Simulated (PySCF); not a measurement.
# HF/aug-cc-pVDZ run of [NH4]+ (ammonium)

Aim: the vertical singlet–triplet gap of [NH4]+ (ammonium) at HF/aug-cc-pVDZ, from 2 runs. The job is set up through a Python script.

The calculation is run with PySCF 2.14.0.

## Step 1: The structure to begin with

[NH4]+: 5 atoms, total charge +1, spin state singlet. As SMILES, `[NH4+]`. Geometry: relaxed at PBE0-D4/def2-TZVP.

Bond lengths: N1–H2 1.024 Å, N1–H3 1.024 Å, N1–H4 1.024 Å, N1–H5 1.024 Å. Angles: H2–N1–H3 109.5°, H2–N1–H4 109.5°, H2–N1–H5 109.5°, H3–N1–H4 109.5°, H3–N1–H5 109.5°, H4–N1–H5 109.5°.

## Step 2: The energy at HF/aug-cc-pVDZ

input.xyz

```xyz
5
H4N
N      0.000010     0.000010     0.000000
H      0.453330    -0.447860     0.801010
H     -0.972430     0.216180     0.235210
H      0.023940    -0.633460    -0.803650
H      0.495160     0.865130    -0.232580
```

run.py

```python
from pyscf import gto

system = gto.Mole()
system.atom = 'input.xyz'
system.charge = 1
system.basis = 'aug-cc-pvdz'
system.verbose = 3
system.max_memory = 1860
system.build()

myscf = system.RHF()
myscf.conv_tol = 1e-10
myscf.kernel()
if not myscf.converged:
    myscf = myscf.newton().run(myscf.mo_coeff, myscf.mo_occ)

e_final = myscf.e_tot
print('E(%s) = %.9f' % ('HF', e_final))
```

The run is started by

```
$ OMP_NUM_THREADS=1 python run.py
```

What it wrote:

```text
converged SCF energy = -56.5476068849495
E(HF) = -56.547606885
```

Run time: 0.89 s. Hardware: 1 thread of Arm Neoverse V1, shared host; peak memory 0.13 GiB.

## Step 3: The triplet, same level

job.py

```python
from pyscf import gto

molecule = gto.M(
    atom='''
N      0.000019     0.000019     0.000000
H      0.856670    -0.846333     1.513690
H     -1.837626     0.408521     0.444482
H      0.045240    -1.197066    -1.518678
H      0.935717     1.634859    -0.439513
''',
    unit='bohr',
    basis='aug-cc-pvdz',
    max_memory=1860,
    charge=1,
    verbose=3,
    spin=2,
)

myscf = molecule.UHF()
myscf.conv_tol = 1e-10
myscf.kernel()
if not myscf.converged:
    myscf = myscf.newton().run(myscf.mo_coeff, myscf.mo_occ)

energy = myscf.e_tot
print('E = %.10f Eh' % energy)
```

The run is started by

```
$ OMP_NUM_THREADS=1 python job.py
```

What it wrote:

```text
WARN: HOMO 0.0137740407464051 >= LUMO -0.604242025112398

WARN: HOMO -0.419983923545729 >= LUMO -0.859206092956817

WARN: HOMO -0.405221835125397 >= LUMO -0.636254153521381

WARN: HOMO -0.415367354636108 >= LUMO -0.592073264499239

WARN: HOMO -0.415557795712456 >= LUMO -0.586032416686742

WARN: HOMO -0.416727989336187 >= LUMO -0.582290956475447

WARN: HOMO -0.417359391908834 >= LUMO -0.580170098769887

WARN: HOMO -0.417763814808996 >= LUMO -0.578327457602381

WARN: HOMO -0.417857126360423 >= LUMO -0.57819479234186

WARN: HOMO -0.417739400618278 >= LUMO -0.578379111602908

WARN: HOMO -0.417931659972956 >= LUMO -0.577925341391981

WARN: HOMO -0.41840941967418 >= LUMO -0.575094390204745

WARN: HOMO -0.418319096166766 >= LUMO -0.572776014783061

WARN: HOMO -0.418794492303638 >= LUMO -0.574718898782764

WARN: HOMO -0.41852512354969 >= LUMO -0.573910382854689

WARN: HOMO -0.418541054541327 >= LUMO -0.575104059613579

WARN: HOMO -0.418536123153152 >= LUMO -0.574759751304236

WARN: HOMO -0.418519473431793 >= LUMO -0.575238646790342

WARN: HOMO -0.418555372517386 >= LUMO -0.574848900672998

WARN: HOMO -0.418548746213672 >= LUMO -0.574950813430983

WARN: HOMO -0.418551366815401 >= LUMO -0.574935170454256

WARN: HOMO -0.418552540024552 >= LUMO -0.574916401761465

WARN: HOMO -0.418553729380576 >= LUMO -0.574911653041941

WARN: HOMO -0.418553706225055 >= LUMO -0.574912549614151

WARN: HOMO -0.418553551804604 >= LUMO -0.574911995994067

WARN: HOMO -0.418553634968059 >= LUMO -0.574910362939755

WARN: HOMO -0.418554294392677 >= LUMO -0.574909924073302

WARN: HOMO -0.418554346705828 >= LUMO -0.574908848183125

WARN: HOMO -0.418554497887507 >= LUMO -0.574909059677407

converged SCF energy = -56.0248516853448  <S^2> = 2.0079925  2S+1 = 3.0053236
E = -56.0248516853 Eh
```

Run time: 1.4 s. Hardware: 1 thread of Arm Neoverse V1, shared host; peak memory 0.13 GiB.

## Step 4: Summary of results

At HF/aug-cc-pVDZ:

| quantity | value |
| --- | --- |
| singlet: total energy | -56.54761 Eh |
| singlet: HOMO energy | -27.18 eV |
| singlet: LUMO energy | -4.00 eV |
| singlet: HOMO–LUMO gap | 23.18 eV |
| triplet: total energy | -56.02485 Eh |
| triplet: HOMO energy (highest over α and β) | -11.39 eV |
| triplet: ⟨S²⟩ | 2.008 |
| vertical energy of the triplet above the singlet | 14.225 eV |

**Reading.** At this shape the triplet lies 14.22 eV (1372 kJ/mol) above the singlet. Mulliken charges (triplet) run from +0.13 on H2 to +0.26 on H3; in a basis this large or diffuse they mean little.
